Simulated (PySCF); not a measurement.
Input of a run (PBE0-D3(BJ)/def2-SVP geometry optimisation, gas phase (PySCF 2.14.0)), started from GFN2-xTB:
```
{"job": {"xc": "PBE0", "basis": "def2-SVP", "d3": "d3bj", "grid": 1, "kind": "geom"}, "charge": 0, "multiplicity": 1}
F      0.967479     1.790234    -0.768966
C      0.892168     0.803574     0.189024
C      1.007482    -0.639210    -0.337879
C     -0.382494    -0.920835     0.224599
C     -1.356113     0.008479    -0.421943
C     -0.503818     0.506636     0.706504
H      1.621383     1.068394     0.958715
H      1.809514    -1.201781     0.132972
H      1.092541    -0.718091    -1.420538
H     -0.668293    -1.833225     0.718423
H     -1.169057     0.366563    -1.423279
H     -2.400124    -0.140523    -0.191442
H     -0.915055     0.910270     1.616082
```

Output (energies in Eh, forces in Eh/bohr):
```
step   0  E = -293.99042724  max force = 0.010154
step   1  E = -293.99184966  max force = 0.002249
step   2  E = -293.99187154  max force = 0.000843
step   3  E = -293.99187550  max force = 0.000561
step   4  E = -293.99187913  max force = 0.000337
optimisation converged
```

**Question.** Summarise the run.

**Answer.** The energy falls by 0.91 kcal/mol over 5 energy and gradient evaluations, the largest force component goes from 0.0102 to 3.4e-04 Eh/bohr, and the atoms move by 0.032 Å rms after alignment. Among the bonds, C4–C6, C4–H10, C5–H11 and C6–H13 change most and about equally (+0.016 Å). Bonds longer at the end by more than 0.005 Å: 8 of 14; shorter: 2. Among the angles that change most is C6–C2–H7, from 114.9° to 112.7°. The energy never rose by more than 1e-6 Eh on the way. The first step brought 98 % of the lowering.

**Question.** What are the final bond lengths?

**Answer.** F1–C2 1.372 Å, C2–C3 1.545 Å, C3–C4 1.524 Å, C4–C5 1.490 Å, C5–C6 1.497 Å, C2–C6 1.512 Å, C4–C6 1.528 Å, C2–H7 1.102 Å, C3–H8 1.099 Å, C3–H9 1.101 Å, C4–H10 1.092 Å, C5–H11 1.096 Å, C5–H12 1.093 Å, C6–H13 1.092 Å. Numbering counts from 1 in the input's order; the species is `F[C@@H]1C[C@@H]2C[C@@H]21`.

The run used 119 basis functions and 28 SCF cycles in all. Hardware: Intel Xeon 6975P-C, one thread (shared host). Cost: 16 s wall, 0.49 GiB resident at most.

No PBE0-D3(BJ)/def2-SVP frequencies stand behind this structure, so it isn't proved a minimum.
